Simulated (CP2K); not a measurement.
# C2H5NO (N-methylformamide): HF/3-21G

What is the vertical ionisation energy of C2H5NO (N-methylformamide) at HF/3-21G? 

The results are computed with CP2K 2026.2.

8 further runs of the same task are left out: 7 that didn't finish, 1 set aside as unsound or not needed.

## 1. The structure to begin with

C2H5NO has 9 atoms, charge 0, and is taken as a singlet. SMILES: `CNC=O`. The coordinates come from a PBE0-D4/def2-TZVP relaxation. This is one conformer, not always the lowest.

Bond lengths: C1–N2 1.441 Å, N2–C3 1.351 Å, C3–O4 1.209 Å, C1–H5 1.093 Å, C1–H6 1.093 Å, C1–H7 1.089 Å, N2–H8 1.005 Å, C3–H9 1.106 Å. Some angles: C1–N2–C3 122.9°, N2–C3–O4 125.5°, C1–N2–H8 119.4°, C3–N2–H8 117.6°, N2–C1–H5 111.3°, N2–C1–H6 111.3°, N2–C1–H7 107.5°, N2–C3–H9 112.0°, O4–C3–H9 122.5°, H5–C1–H6 108.9°.

## 2. The energy at HF/3-21G

Input file calc.inp:

```
&force_eval
   method QUICKSTEP
   &dft
      basis_set_file_name ./3_21g.basis
      potential_file_name POTENTIAL
      charge 0
      multiplicity 1
      &qs
         method GAPW
         eps_default 1.0E-10
      &end qs
      &mgrid
         cutoff 280
         rel_cutoff 50
         ngrids 4
      &end mgrid
      &poisson
         periodic NONE
         poisson_solver MULTIPOLE
      &end poisson
      &scf
         scf_guess ATOMIC
         eps_scf 1.0E-07
         max_scf 100
         added_mos 10
         &diagonalization
            algorithm STANDARD
         &end diagonalization
         &mixing
            method DIRECT_P_MIXING
            alpha 0.4
         &end mixing
      &end scf
      &xc
         &xc_functional NONE
         &end xc_functional
         &hf
            fraction 1
            &screening
               eps_schwarz 1.0E-10
               screen_on_initial_p F
            &end screening
            &interaction_potential
               potential_type COULOMB
            &end interaction_potential
            &memory
               max_memory 1050
            &end memory
         &end hf
      &end xc
      &print
         &moments
            periodic F
            reference COM
            max_moment 1
         &end moments
         &mo ON
            energies T
            occupation_numbers T
            ndigits 6
            &each
               qs_scf 0
            &end each
            add_last NUMERIC
         &end mo
         &lowdin ON
         &end lowdin
         &hirshfeld OFF
         &end hirshfeld
         &mo_molden ON
            ndigits 8
         &end mo_molden
      &end print
   &end dft
   &subsys
      &cell
         abc [angstrom] 9.8 9.7 10.6
         periodic NONE
      &end cell
      &coord
         C      4.327300     5.483850     4.470650
         N      4.308600     4.483450     5.507350
         C      5.304600     4.341050     6.408250
         O      6.308200     5.013750     6.456750
         H      4.285500     5.027350     3.478650
         H      3.491800     6.180750     4.575250
         H      5.260400     6.036850     4.565150
         H      3.524100     3.859050     5.576850
         H      5.103800     3.519250     7.121350
      &end coord
      &kind C
         basis_set 3-21G
         potential ALL
         lebedev_grid 194
         radial_grid 100
      &end kind
      &kind N
         basis_set 3-21G
         potential ALL
         lebedev_grid 194
         radial_grid 100
      &end kind
      &kind O
         basis_set 3-21G
         potential ALL
         lebedev_grid 194
         radial_grid 100
      &end kind
      &kind H
         basis_set 3-21G
         potential ALL
         lebedev_grid 194
         radial_grid 100
      &end kind
   &end subsys
&end force_eval
&global
   project calc
   run_type ENERGY
   print_level MEDIUM
&end global
```

Command:

```bash
$ OMP_NUM_THREADS=1 cp2k.psmp -i calc.inp > calc.out 2>&1
```

What it wrote:

```text
CP2K| version string:                                       CP2K version 2026.2
 CP2K| Input file name                                                  calc.inp

 GLOBAL| Basis set file name                                       ./3_21g.basis
 GLOBAL| Potential file name                                           POTENTIAL
 GLOBAL| Coordinate file name                                      __STD_INPUT__
 GLOBAL| Method name                                                        CP2K
 GLOBAL| Project name                                                       calc
 GLOBAL| Run type                                                         ENERGY
 GLOBAL| FFT library                                                       FFTW3
 GLOBAL| Diagonalization library                                       ScaLAPACK
 GLOBAL| Global print level                                               MEDIUM
 GLOBAL| Total number of message passing processes                             1
 GLOBAL| Number of threads for this process                                    1
 GLOBAL| CPU model name                          AMD EPYC 7R43 64-Core Processor

 CELL| Volume [angstrom^3]:                                          1007.636000
 CELL| Vector a [angstrom]:       9.800     0.000     0.000   |a| =     9.800000
 CELL| Vector b [angstrom]:       0.000     9.700     0.000   |b| =     9.700000
 CELL| Vector c [angstrom]:       0.000     0.000    10.600   |c| =    10.600000
 CELL| Angle (b,c), alpha [degree]:                                    90.000000
 CELL| Angle (a,c), beta  [degree]:                                    90.000000
 CELL| Angle (a,b), gamma [degree]:                                    90.000000
 CELL| Numerically orthorhombic:                                             YES
 CELL| Periodicity                                                          NONE

 GENERATE|  Preliminary Number of Bonds generated:                             0
 GENERATE|  Achieved consistency in connectivity generation.

 PW_GRID| Information for grid number                                          1
 PW_GRID| Cutoff [a.u.]                                                     28.3
 PW_GRID| spherical cutoff:                                                   NO
 PW_GRID|   Bounds   1              0      49                Points:          50
 PW_GRID|   Bounds   2              0      49                Points:          50
 PW_GRID|   Bounds   3              0      49                Points:          50
 PW_GRID| Volume element (a.u.^3)  0.5440E-01     Volume (a.u.^3)      6799.8649
 PW_GRID| Grid span                                                    HALFSPACE

 DFT| Spin restricted Kohn-Sham (RKS) calculation                            RKS
 DFT| Multiplicity                                                             1
 DFT| Number of spin states                                                    1
 DFT| Charge                                                                   0
 DFT| Self-interaction correction (SIC)                                       NO
 DFT| Cutoffs: density                                              1.000000E-10
 DFT|          gradient                                             1.000000E-10
 DFT|          tau                                                  1.000000E-10
 DFT|          cutoff_smoothing_range                               0.000000E+00
 DFT| XC density smoothing                                                  NONE
 DFT| XC derivatives                                                          PW

 FUNCTIONAL| NO EXCHANGE-CORRELATION FUNCTIONAL USED.

[... 236 lines left out ...]
  Step     Update method      Time    Convergence         Total energy    Change
[... 1 line left out ...]
  Decoupling Energy:                                               0.0000017515
[... 2 lines left out ...]
  Decoupling Energy:                                               0.0003721216
[... 1 line left out ...]
  Decoupling Energy:                                               0.0006477270
[... 1 line left out ...]
  Decoupling Energy:                                               0.0007536095
[... 1 line left out ...]
  Decoupling Energy:                                               0.0007822141
[... 1 line left out ...]
  Decoupling Energy:                                               0.0007794743
[... 1 line left out ...]
  Decoupling Energy:                                               0.0007656605
[... 1 line left out ...]
  Decoupling Energy:                                               0.0006810942
[... 1 line left out ...]
  Decoupling Energy:                                               0.0006863159
[... 1 line left out ...]
  Decoupling Energy:                                               0.0006813934
[... 1 line left out ...]
  Decoupling Energy:                                               0.0006743741
[... 1 line left out ...]
  Decoupling Energy:                                               0.0006722880
    12 DIIS/Diag.  0.27E-03    0.4     0.00005475      -206.8000295467 -5.02E-07
  Decoupling Energy:                                               0.0006725392
    13 DIIS/Diag.  0.66E-04    0.4     0.00004163      -206.8000295799 -3.32E-08
  Decoupling Energy:                                               0.0006724305
    14 DIIS/Diag.  0.31E-04    0.3     0.00001089      -206.8000295856 -5.65E-09
  Decoupling Energy:                                               0.0006724510
    15 DIIS/Diag.  0.83E-05    0.3     0.00000675      -206.8000295864 -8.64E-10
  Decoupling Energy:                                               0.0006724594
    16 DIIS/Diag.  0.35E-05    0.3     0.00000476      -206.8000295865 -1.10E-10
  Decoupling Energy:                                               0.0006724621
    17 DIIS/Diag.  0.17E-05    0.3     0.00000268      -206.8000295866 -4.14E-11
  Decoupling Energy:                                               0.0006724691
    18 DIIS/Diag.  0.12E-05    0.4     0.00000110      -206.8000295866 -1.16E-11
  Decoupling Energy:                                               0.0006724690
    19 DIIS/Diag.  0.41E-06    0.3     0.00000011      -206.8000295866 -8.24E-13
  Decoupling Energy:                                               0.0006724694
    20 DIIS/Diag.  0.24E-06    0.4     0.00000006      -206.8000295866 -4.55E-13

  *** SCF run converged in    20 steps ***

  Electronic density on regular grids:        -23.7467412550        8.2532587450
  Core density on regular grids:                4.9999999991      -27.0000000009
  Hard and soft densities (Lebedev):          -36.1729385777      -27.9196587023
  Total Rho_soft + Rho1_hard - Rho1_soft      -32.0000211303
  Total charge density (r-space):             -27.0000211312
  Total Rho_soft + Rho0_soft (g-space):        -0.0000211952

  Overlap energy of the core charge distribution:               0.00000560747925
  Self energy of the core charge distribution:               -185.98756000350252
  Core Hamiltonian energy:                                    -25.02503335887115
  Hartree energy:                                              62.72537064501004
  Exchange-correlation energy:                                  0.00000000000000
  Hartree-Fock Exchange energy:                               -26.92670558663072

  GAPW| Exc from hard and soft atomic rho1:                     0.00000000000000
  GAPW| local Eh = 1 center integrals:                        -31.58610689008419

  Total energy:                                              -206.80002958659929

 MO| EIGENVALUES AND OCCUPATION NUMBERS
 MO|
 MO|  Index      Eigenvalue [a.u.]        Eigenvalue [eV]             Occupation
 MO|      1             -20.420737            -555.676515               2.000000
 MO|      2             -15.509358            -422.031107               2.000000
 MO|      3             -11.295914            -307.377463               2.000000
[... 22 lines of this table left out ...]
 MO|     26               0.911168              24.794152               0.000000
 MO| Sum:                                                              32.000000
 MO| E(Fermi):           -0.379677 a.u.        -10.331524 eV
 MO| Band gap:            0.593672 a.u.         16.154642 eV

 !-----------------------------------------------------------------------------!
                     Mulliken Population Analysis

 #  Atom  Element  Kind  Atomic population                           Net charge
       1     C        1          6.342906                             -0.342906
       2     N        2          7.891690                             -0.891690
       3     C        1          5.362480                              0.637520
[... 5 lines of this table left out ...]
       9     H        4          0.812273                              0.187727
 # Total charge                             32.000000                  0.000000

 !-----------------------------------------------------------------------------!

 LOWDIN POPULATION ANALYSIS

 #  Atom  Element  Kind  Atomic population                           Net charge
       1     C        1          6.118794                             -0.118794
       2     N        2          7.338584                             -0.338584
       3     C        1          5.738828                              0.261172
[... 5 lines of this table left out ...]
       9     H        4          0.952875                              0.047125
 # Total charge                             32.000000                  0.000000

 ELECTRIC/MAGNETIC MOMENTS
  Reference Point [Bohr]              9.55945919      9.14476340     10.76959484
  Charges
    Electronic=    -32.00000000    Core=    32.00000000    Total=     0.00000000
  Dipoles are based on the traditional operator.
  Dipole moment [Debye]
    X= -0.3518320E+01 Y= -0.1472674E+01 Z= -0.1097794E+01  Total=      3.9689416

 ENERGY| Total FORCE_EVAL ( QS ) energy [hartree]           -206.800029586599294

 MEMORY| Estimated peak process memory [MiB]                                 568

 -------------------------------------------------------------------------------
 ----                             MULTIGRID INFO                            ----
 -------------------------------------------------------------------------------
 count for grid        1:           3224          cutoff [a.u.]          140.00
 count for grid        2:            588          cutoff [a.u.]           46.67
 count for grid        3:            207          cutoff [a.u.]           15.56
 count for grid        4:             12          cutoff [a.u.]            5.19
 total gridlevel count  :           4031

 -------------------------------------------------------------------------------
 -                                                                             -
 -                                T I M I N G                                  -
 -                                                                             -
 -------------------------------------------------------------------------------
 SUBROUTINE                       CALLS  ASD         SELF TIME        TOTAL TIME
                                MAXIMUM       AVERAGE  MAXIMUM  AVERAGE  MAXIMUM
 CP2K                                 1  1.0    0.023    0.023    9.232    9.232
 qs_energies                          1  2.0    0.000    0.000    8.837    8.837
 scf_env_do_scf                       1  3.0    0.000    0.000    8.566    8.566
 scf_env_do_scf_inner_loop           20  4.0    0.002    0.002    8.566    8.566
 qs_ks_update_qs_env                 20  5.0    0.000    0.000    6.208    6.208
 rebuild_ks_matrix                   20  6.0    0.000    0.000    6.206    6.206
 qs_ks_build_kohn_sham_matrix        20  7.0    0.005    0.005    6.206    6.206
 fft_wrap_pw1pw2                    226  9.3    0.003    0.003    5.067    5.067
 fft_wrap_pw1pw2_140                103 10.1    0.121    0.121    4.755    4.755
 qs_rho_update_rho_low               21  5.0    0.000    0.000    2.451    2.451
 calculate_rho_elec                  21  6.0    0.100    0.100    2.442    2.442
 density_rs2pw                       21  7.0    0.001    0.001    2.153    2.153
 pw_gather_s                        125 10.8    2.030    2.030    2.030    2.030
 fft3d_s                            227 11.3    1.967    1.967    1.990    1.990
 sum_up_and_integrate                20  8.0    0.000    0.000    1.424    1.424
 -------------------------------------------------------------------------------

 -------------------------------------------------------------------------------
```

It took 11 s on 1 thread of AMD EPYC 7R43 (Zen 3), shared host; peak memory 0.54 GiB.

(Part 1 of 2 ends here.)
